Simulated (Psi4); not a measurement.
# C2H2Cl (SMILES C=[C]Cl) at 6 levels

We compute a comparison of 6 runs (UHF/STO-3G, UHF/3-21G, UHF/def2-SVP, UB3LYP/6-31G*, UPBE0/def2-SVP, UMP2/pcseg-1) of C2H2Cl. 

The results are computed with Psi4 1.11.

3 further runs of the same task are left out: 3 set aside as unsound or not needed.

## Step 1: Starting point

The species is C2H2Cl (5 atoms), meant as a doublet with charge 0. As SMILES, `C=[C]Cl`. The shape is that of a GFN2-xTB optimisation.

Bond lengths: C1–C2 1.299 Å, C2–Cl3 1.654 Å, C1–H4 1.089 Å, C1–H5 1.077 Å. Angles: C1–C2–Cl3 137.0°, C2–C1–H4 124.3°, C2–C1–H5 120.3°, H4–C1–H5 115.4°.

## Step 2: Energy and gradient at UHF/STO-3G (run 1)

The input, input.inp:

```
memory 1600 MB

molecule system {
  0 2
  C      0.543300    -0.125680     0.133840
  C     -0.747860    -0.264860     0.102550
  Cl    -2.035240     0.544120    -0.547680
  H      1.085600     0.686600    -0.348510
  H      1.154190    -0.840180     0.659800
  symmetry c1
  no_reorient
  no_com
}

set basis STO-3G
set reference uhf
set puream true
set e_convergence 1e-09
set d_convergence 1e-08
set scf_type pk
set maxiter 200

e, wfn = gradient('hf', return_wfn=True)
oeprop(wfn, 'DIPOLE', 'LOWDIN_CHARGES', 'QUADRUPOLE')
```

On the command line:

```console
$ psi4 -n 1 input.inp input.out
```

input.out:

```text
[...]
  Running in c1 symmetry.
[...]
  Nuclear repulsion =   81.443355288029636
[...]
  Multiplicity = 2
[...]
  Nalpha       = 16
  Nbeta        = 15
[...]
    Number of basis functions: 21
[...]
   @UHF iter   1:  -530.38863861205868   -1.48093e+00   8.47519e-03 DIIS/ADIIS
[...]
   @UHF iter  18:  -530.43284282545983   -1.58025e-11   8.80877e-09 DIIS
[...]
   @S^2 Observed:                1.084902074E+00
[...]
    Orbital Energies [Eh]
    ---------------------
    Alpha Occupied:
       1A   -103.749388     2A    -11.096298     3A    -11.038138
       4A    -10.427699     5A     -7.871670     6A     -7.866560
       7A     -7.866487     8A     -1.135543     9A     -0.960912
      10A     -0.719364    11A     -0.611074    12A     -0.575714
      13A     -0.516830    14A     -0.465347    15A     -0.345279
      16A     -0.341514
    Alpha Virtual:
      17A      0.329053    18A      0.392022    19A      0.690318
      20A      0.798426    21A      1.009024
[...]
  @UHF Final Energy:  -530.43284282545983
   => Energetics <=
    Nuclear Repulsion Energy =             81.4433552880296361
    One-Electron Energy =                -893.1651438843099413
    Two-Electron Energy =                 281.2889457708204191
    Total Energy =                       -530.4328428254598293
  UHF NO Occupations:
  HONO-2 :   14  A 1.9964183
  HONO-1 :   15  A 1.8261397
[...]
  -Total Gradient:
     Atom            X                  Y                   Z
    ------   -----------------  -----------------  -----------------
       1       -0.061999182064    -0.017406749609     0.005667667151
       2       -0.000635736140     0.053894211874    -0.035404255756
       3        0.061351080455    -0.043025190559     0.033967577188
       4        0.003249333036     0.001819610567    -0.000957609277
       5       -0.001965495299     0.004718117727    -0.003273379306
[...]
 Multipole Moments:
 ------------------------------------------------------------------------------------
     Multipole            Electronic (a.u.)      Nuclear  (a.u.)        Total (a.u.)
 ------------------------------------------------------------------------------------
 L = 1.  Multiply by 2.5417464519 to convert [e a0] to [Debye]
 Dipole X            :         64.0256948          -63.4695700            0.5561248
 Dipole Y            :        -12.9303365           12.7617363           -0.1686003
 Dipole Z            :         14.4882016          -14.3258815            0.1623202
 Magnitude           :                                                    0.6033645
 L = 2.  Multiply by 1.3450342976 to convert [e a0^2] to [Debye ang]
 Quadrupole XX       :       -297.4305611          278.7392164          -18.6913447
 Quadrupole XY       :         65.9554353          -65.2491691            0.7062662
[...]
```

Wall time 1.2 s (1 thread of Intel Xeon 6975P-C (Granite Rapids), shared host); peak memory 0.18 GiB.

## Step 3: A single-point energy at UHF/3-21G (run 2)

The input, c2h2cl.xyz:

```xyz
5
C2H2Cl
C      0.543300    -0.125680     0.133840
C     -0.747860    -0.264860     0.102550
Cl    -2.035240     0.544120    -0.547680
H      1.085600     0.686600    -0.348510
H      1.154190    -0.840180     0.659800
```

The input, c2h2cl.py:

```python
import psi4

psi4.set_memory(1600000000)
psi4.set_num_threads(1)
psi4.core.set_output_file('c2h2cl.out', False)

with open('c2h2cl.xyz') as f:
    atoms = ''.join(f.readlines()[2:])
mol = psi4.geometry('0 2\n' + atoms + 'symmetry c1\nno_reorient\nno_com')

psi4.set_options({
    'reference': 'uhf',
    'puream': True,
    'e_convergence': 1e-09,
    'd_convergence': 1e-08,
    'scf_type': 'pk',
    'maxiter': 200,
})

energy_value, wavefunction = psi4.energy("hf/3-21G", return_wfn=True)
print(f'hf/3-21G energy: {energy_value:.10f} Eh')
for k, v in sorted(psi4.core.scalar_variables().items()):
    print(f'{k:45s} {v:18.10f}')
```

On the command line:

```console
$ python c2h2cl.py
```

c2h2cl.out:

```text
[...]
  Running in c1 symmetry.
[...]
  Nuclear repulsion =   81.443355288029636
[...]
  Multiplicity = 2
[...]
  Nalpha       = 16
  Nbeta        = 15
[...]
    Number of basis functions: 35
[...]
   @UHF iter   1:  -533.60507195072717   -3.85824e-01   7.06639e-03 DIIS/ADIIS
[...]
   @UHF iter  17:  -533.66333716962026   -5.68434e-13   6.46629e-09 DIIS
[...]
   @S^2 Observed:                9.795387437E-01
[...]
    Orbital Energies [Eh]
    ---------------------
    Alpha Occupied:
       1A   -104.127899     2A    -11.272022     3A    -11.188064
       4A    -10.527255     5A     -7.991235     6A     -7.986738
       7A     -7.986557     8A     -1.214469     9A     -1.034333
      10A     -0.770004    11A     -0.654608    12A     -0.639964
      13A     -0.563055    14A     -0.518413    15A     -0.398919
      16A     -0.393040
    Alpha Virtual:
      17A      0.174388    18A      0.221920    19A      0.302666
      20A      0.372062    21A      0.544073    22A      0.676096
      23A      0.755742    24A      0.787303    25A      0.792030
[...]
  @UHF Final Energy:  -533.66333716962026
   => Energetics <=
    Nuclear Repulsion Energy =             81.4433552880296361
    One-Electron Energy =                -896.3309120470576090
    Two-Electron Energy =                 281.2242195894077668
    Total Energy =                       -533.6633371696202630
  UHF NO Occupations:
  HONO-2 :   14  A 1.9971951
  HONO-1 :   15  A 1.8859026
[...]
 Multipole Moments:
 ------------------------------------------------------------------------------------
     Multipole            Electronic (a.u.)      Nuclear  (a.u.)        Total (a.u.)
 ------------------------------------------------------------------------------------
 L = 1.  Multiply by 2.5417464519 to convert [e a0] to [Debye]
 Dipole X            :         64.0858881          -63.4695700            0.6163181
 Dipole Y            :        -12.7847217           12.7617363           -0.0229854
 Dipole Z            :         14.3986656          -14.3258815            0.0727841
 Magnitude           :                                                    0.6210265
[...]
```

The script printed:

```text
hf/3-21G energy: -533.6633371696 Eh
CURRENT ENERGY                                   -533.6633371696
CURRENT REFERENCE ENERGY                         -533.6633371696
DD SOLVATION ENERGY                                 0.0000000000
HF KINETIC ENERGY                                 533.5044910569
HF POTENTIAL ENERGY                             -1067.1678282266
HF TOTAL ENERGY                                  -533.6633371696
HF VIRIAL RATIO                                     2.0002977409
NUCLEAR REPULSION ENERGY                           81.4433552880
ONE-ELECTRON ENERGY                              -896.3309120471
PCM POLARIZATION ENERGY                             0.0000000000
PE ENERGY                                           0.0000000000
SCF ITERATION ENERGY                             -533.6633371696
SCF ITERATIONS                                     17.0000000000
SCF TOTAL ENERGY                                 -533.6633371696
TWO-ELECTRON ENERGY                               281.2242195894
```

Wall time 1.2 s (1 thread of Intel Xeon 6975P-C (Granite Rapids), shared host); peak memory 0.18 GiB.

Runs 3 to 5 aren't shown in full; the table further down has their settings and results.

## Step 4: A single-point energy at UMP2/pcseg-1 (run 6)

c2h2cl.xyz is that of step 3.

The input, calc.py:

```python
import psi4

psi4.set_memory('1600 MB')
psi4.set_num_threads(1)
psi4.core.set_output_file('output.dat', False)

with open('c2h2cl.xyz') as f:
    atoms = ''.join(f.readlines()[2:])
mol = psi4.geometry('0 2\n' + atoms + 'symmetry c1')

psi4.set_options({
    'basis': 'pcseg-1',
    'reference': 'uhf',
    'puream': True,
    'e_convergence': 1e-09,
    'd_convergence': 1e-08,
    'scf_type': 'pk',
    'num_frozen_docc': 7,
    'mp2_type': 'conv',
    'maxiter': 200,
})

result, w = psi4.energy('mp2', molecule=mol, return_wfn=True)
print(f'total energy {result:.8f} hartree = {result * 27.211386:.5f} eV')
```

On the command line:

```console
$ python calc.py
```

output.dat:

```text
[...]
  Running in c1 symmetry.
[...]
  Nuclear repulsion =   81.443355288029636
[...]
  Multiplicity = 2
[...]
  Nalpha       = 16
  Nbeta        = 15
[...]
    Number of basis functions: 56
[...]
   @UHF iter   1:  -536.15958005939547   -3.97663e-01   6.10617e-03 DIIS/ADIIS
[...]
   @UHF iter  17:  -536.25276008653725   -1.47793e-12   8.04581e-09 DIIS
[...]
   @S^2 Observed:                9.278589304E-01
[...]
    Orbital Energies [Eh]
    ---------------------
    Alpha Occupied:
       1A   -104.829706     2A    -11.310897     3A    -11.235682
       4A    -10.573375     5A     -8.054037     6A     -8.049938
       7A     -8.049922     8A     -1.203258     9A     -1.033881
      10A     -0.776770    11A     -0.652283    12A     -0.644742
      13A     -0.557099    14A     -0.522759    15A     -0.401305
      16A     -0.389010
    Alpha Virtual:
      17A      0.145889    18A      0.179628    19A      0.190403
      20A      0.232689    21A      0.360730    22A      0.501199
      23A      0.529210    24A      0.533428    25A      0.541826
[...]
  @UHF Final Energy:  -536.25276008653725
   => Energetics <=
    Nuclear Repulsion Energy =             81.4433552880296361
    One-Electron Energy =                -899.4781453516043257
    Two-Electron Energy =                 281.7820299770374959
    Total Energy =                       -536.2527600865372506
  UHF NO Occupations:
  HONO-2 :   14  A 1.9975090
  HONO-1 :   15  A 1.9139264
[...]
 Multipole Moments:
 ------------------------------------------------------------------------------------
     Multipole            Electronic (a.u.)      Nuclear  (a.u.)        Total (a.u.)
 ------------------------------------------------------------------------------------
 L = 1.  Multiply by 2.5417464519 to convert [e a0] to [Debye]
 Dipole X            :         -4.6013540            5.0857272            0.4843732
 Dipole Y            :          0.8886169           -0.8652787            0.0233382
 Dipole Z            :         -1.0147926            1.0449479            0.0301553
 Magnitude           :                                                    0.4858718
[...]
	SCS-MP2 Total Energy (a.u.)        :  -536.60335432382863
	SOS-MP2 Total Energy (a.u.)        :  -536.57210444892758
	SCSN-MP2 Total Energy (a.u.)       :  -536.41775942601487
[...]
	SOS-PI-MP2 Total Energy (a.u.)     :  -536.62532850932587
[...]
	MP2 Total Energy (a.u.)            :  -536.61263001323232
[...]
```

Standard output:

```text
total energy -536.61263001 hartree = -14601.97341 eV
```

Wall time 1.6 s (1 thread of Intel Xeon 6975P-C (Granite Rapids), shared host); peak memory 0.23 GiB.

## Step 5: The series

| run | level | task | integration grid | energy (Eh) | dipole moment (D) | HOMO energy (eV) | LUMO energy (eV) | wall time |
| --- | --- | --- | --- | --- | --- | --- | --- | --- |
| 1 | UHF/STO-3G | gradient | – | -530.432843 | 1.53 | -9.29 | 6.91 | 1.2 s |
| 2 | UHF/3-21G | energy | – | -533.663337 | 1.58 | -10.70 | 3.20 | 1.2 s |
| 3 | UHF/def2-SVP | gradient | – | -536.104514 | 1.06 | -10.47 | 2.89 | 1.6 s |
| 4 | UB3LYP/6-31G* (spherical functions) | gradient | 99 radial × 590 angular | -537.497302 | 0.89 | -6.45 | -2.35 | 9.3 s |
| 5 | UPBE0/def2-SVP | energy | 99 radial × 590 angular | -537.057307 | 0.82 | -6.87 | -2.06 | 8.7 s |
| 6 | UMP2/pcseg-1 | energy | – | -536.612630 | – | -10.59 | 2.50 | 1.6 s |

## Step 6: What came out

```
                                                         quantity          value
                                              run 6: total energy  -536.61263 Eh
run 6: HOMO energy (Hartree–Fock orbitals) (highest over α and β)      -10.59 eV
 run 6: LUMO energy (Hartree–Fock orbitals) (lowest over α and β)        2.50 eV
               run 6: correlation energy (7 core orbitals frozen)     -359.9 mEh
                         run 6: ⟨S²⟩ of the reference determinant          0.928
```

Over runs 1, 2, 3, 4, 5 the dipole moment (its size) runs from 0.82 D (UPBE0/def2-SVP) to 1.58 D (UHF/3-21G). The two ends differ in method and basis. Totals of different functionals can't be ranked against each other. In run 1 the basis is minimal, so the values are rough. Spin contamination of the reference: run 1 ⟨S²⟩ = 1.08, run 2 ⟨S²⟩ = 0.98, run 3 ⟨S²⟩ = 0.94, run 6 ⟨S²⟩ = 0.93. All runs together took 24 s, the longest 9.3 s.
